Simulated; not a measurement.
Stretching the C1–H3 bond in C2H6 (SMILES CC) (multiplicity 1 held, fragments rigid). Energies count from the point at 1.092 Å.
Geometry at that point (charge 0, multiplicity 1):
```xyz
8

C     -0.75866     0.08124    -0.01306
C      0.75866    -0.08124     0.01306
H     -1.21870    -0.60098    -0.73078
H     -1.04441     1.09686    -0.29418
H     -1.19697    -0.12538     0.96539
H      1.04441    -1.09686     0.29418
H      1.21870     0.60098     0.73078
H      1.19697     0.12538    -0.96539
```

R- and RO- levels are restricted; in cc, def2 and unpolarised 6-31G sets they are followed outwards from rest. Active spaces are followed from a long bond inwards. Curves can end on different states.

Correlated levels freeze the cores.

Codes used: the program with Gaussian orbitals. Values without a source in brackets are computed.

R-PBE/cc-pVTZ gives 569.9 kJ/mol for the energy at R = 3.494 Å.

Question: Predict the shift from PBE, with its sign, for: R-r2SCAN/cc-pVTZ, R-B3LYP/cc-pVTZ, R-wB97X-V/cc-pVTZ, R-MP2/cc-pVTZ, R-CCSD(T)/cc-pVTZ, SC-NEVPT2 on CASSCF(2,2)/cc-pVTZ, FIC-MRCISD+Q on CASSCF(2,2)/cc-pVTZ.

Answer: R-r2SCAN/cc-pVTZ 35.2; R-B3LYP/cc-pVTZ 42.4; R-wB97X-V/cc-pVTZ 135.1; R-MP2/cc-pVTZ 72.3; R-CCSD(T)/cc-pVTZ -159.8; SC-NEVPT2 on CASSCF(2,2)/cc-pVTZ -102.6; FIC-MRCISD+Q on CASSCF(2,2)/cc-pVTZ -96.5 kJ/mol. 4 of 7 lie above PBE; the widest gap is to R-CCSD(T)/cc-pVTZ. Restricted CCSD(T) breaks down at so long a bond and here falls well below both multireference levels: its value is a failure of the method, not the bond's true energy.

Doubts at one or more of the structures used: a restricted determinant that unrestricted orbitals would lower (R-PBE/cc-pVTZ, R-r2SCAN/cc-pVTZ, R-B3LYP/cc-pVTZ, R-wB97X-V/cc-pVTZ, R-MP2/cc-pVTZ, R-CCSD(T)/cc-pVTZ); other coupled-cluster roots lie near (R-CCSD(T)/cc-pVTZ); T1 above 0.05 (R-CCSD(T)/cc-pVTZ).
